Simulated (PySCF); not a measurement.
# Core binding energy against partial charge

C₄H₇S (charge -1).
Geometry (PBE0-D3(BJ)/def2-SVP, Å), atoms numbered from 1 in this order:
```xyz
12
C4H7S angstrom
C     -0.2932    1.7124   -0.2282
C     -0.1791    0.3960    0.0143
C     -1.3518   -0.5319   -0.0857
C      1.1271   -0.2602    0.3777
S      1.6256   -1.5372   -0.8238
H     -1.2452    2.1609   -0.5371
H      0.5775    2.3746   -0.1644
H     -1.0252   -1.3843   -0.7069
H     -2.2452   -0.0459   -0.5092
H     -1.6080   -0.9336    0.9127
H      1.8913    0.5367    0.4790
H      1.0056   -0.6932    1.3974
```

Binding energies: delta-SCF UKS SCAN, pcX-2 on the ionised atom, pcseg-1 elsewhere, spin-free X2C (PySCF 2.14.0). Charges: PBE0/pcSseg-1 ground-state density, for the ionised atom.

```csv
atom,environment,C 1s (eV),Mulliken (e),IAO (e),Hirshfeld (e),ESP (e)
C1,terminal =CH2 carbon,285.34,-0.160,-0.399,-0.175,-0.839
C4,sp3 carbon bound to sulfur,285.83,-0.203,-0.317,-0.120,-0.224
C3,allylic carbon,286.30,-0.166,-0.420,-0.138,-0.355
```

How well does each charge scheme correlate with the binding energies over these sites?

ESP: r = 0.76, slope 1.1 eV per e; Hirshfeld: r = 0.67, slope 11.4 eV per e; Mulliken: r = -0.16, slope -3.3 eV per e; IAO: r = -0.18, slope -1.6 eV per e. ESP charges have the highest r, on only 3 points.

The point-charge model writes a binding energy as kq + V + constant, with V the potential of the other atoms' charges at the site. What does it give with the Mulliken charges?

V = Σ 14.40 eV Å × q/r over all other atoms: -4.66 eV at C1, -6.52 eV at C4, -3.52 eV at C3. Fitting binding energy − V to q gives k = -59.5 eV per e and leaves an rms residual of 0.24 eV, against 0.39 eV for the fit on q alone. The model has no term for differences in relaxation between sites.

The species carries charge -1, so core ionisation leaves a neutral species. The basis sets have no added diffuse functions. One conformer (not necessarily the lowest) at the PBE0-D3(BJ)/def2-SVP geometry, without solvent, vibrations or thermal averaging. The geometry's basis has no diffuse functions, a weakness for an anion.

Timing: of two timed runs behind this (inputs of 12 atoms), the shorter took 11 s of wall time and the longer 50 s, on one thread (processor not recorded). Of these: PBE0/pcSseg-1 NMR shielding, 11 s.
